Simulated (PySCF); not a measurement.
These are calculated values, M06-2X/def2-TZVP in PySCF (grid level 3) at geometries from PBE0-D3(BJ)/def2-SVP. Enthalpies at 298.15 K use unscaled PBE0-D3(BJ)/def2-SVP harmonic frequencies.

Task: Rank by C–H bond dissociation enthalpy (kJ/mol), weakest such bond computed, lowest first.
A. ethylene, `C=C` (C2H4)
B. acetamide, `CC(N)=O` (C2H5NO)
C. methyltrichlorosilane, `C[Si](Cl)(Cl)Cl` (CH3Cl3Si)
D. `C#CC(F)F` (C3H2F2)

Result: D (387), B (408), C (425), A (455).

Sites or products: `C#CC(F)F` (C3H2F2): `C#C[C](F)F` + H•; ethylene: `[CH]=C` + H•; methyltrichlorosilane: `[CH2][Si](Cl)(Cl)Cl` + H•; acetamide: `[CH2]C(N)=O` + H•.

Others at the same level:
```jsonl
{"molecule": "methyldichloroborane, CB(Cl)Cl (CH3BCl2)", "C–H bond dissociation enthalpy (kJ/mol), weakest such bond computed": "395"}
{"molecule": "methanethiol, CS (CH4S)", "C–H bond dissociation enthalpy (kJ/mol), weakest such bond computed": "396"}
{"molecule": "FC=C1CC1 (C4H5F)", "C–H bond dissociation enthalpy (kJ/mol), weakest such bond computed": "408"}
{"molecule": "methylene fluoride, FCF (CH2F2)", "C–H bond dissociation enthalpy (kJ/mol), weakest such bond computed": "418"}
```

Time and hardware: 8 timed runs behind this (inputs of 5 to 10 atoms) needed 48 s to 12 min of wall time each (median 5.1 min), on one thread of various Arm Neoverse and Intel Xeon processors. The hosts were shared, so the times are rough.
